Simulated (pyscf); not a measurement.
Optimised with ωB97X-D3(BJ)/def2-SVP in PySCF.

**Question.** PBE/def2-TZVP puts the barrier of H₂N–Cr(=O)(=O)–Cl + HCl → O=Cr(=O)(Cl)–Cl + NH₃ (four-centre exchange; singlet surface; Cr–N, Cl–H broken, Cl–Cr, H–N formed) at 0.49 eV and the reaction energy at -0.33 eV, from the separated reactants. What do B3LYP-D3(BJ)/def2-TZVP, PBE0-D3(BJ)/def2-TZVP, ωB97M-D3(BJ)/def2-TZVP give on the same structures?

**Answer.** B3LYP-D3(BJ): ΔE‡ = 0.58 eV, ΔE = -0.29 eV; PBE0-D3(BJ): ΔE‡ = 0.52 eV, ΔE = -0.29 eV; ωB97M-D3(BJ): ΔE‡ = 0.66 eV, ΔE = -0.23 eV. PBE's barrier lies under all of them, by 0.03 to 0.18 eV. Its reaction energy lies under all of them, by 0.04 to 0.10 eV. On the reactant side the descent ends in a complex (not fully relaxed), 0.22 eV under the separated species and 0.79 eV under the saddle at ωB97X-D3(BJ)/def2-TZVP. On the product side the descent ends in an adduct with a Cr–N contact, 0.51 eV under the separated species and 1.39 eV under the saddle at ωB97X-D3(BJ)/def2-TZVP. What is counted as broken (Cr–N) persists as a longer contact in the product adduct; parting that adduct is a step of its own. At ωB97X-D3(BJ) the barrier from the zero used here is 0.57 eV. One saddle was located; it need not be the lowest between these sides.
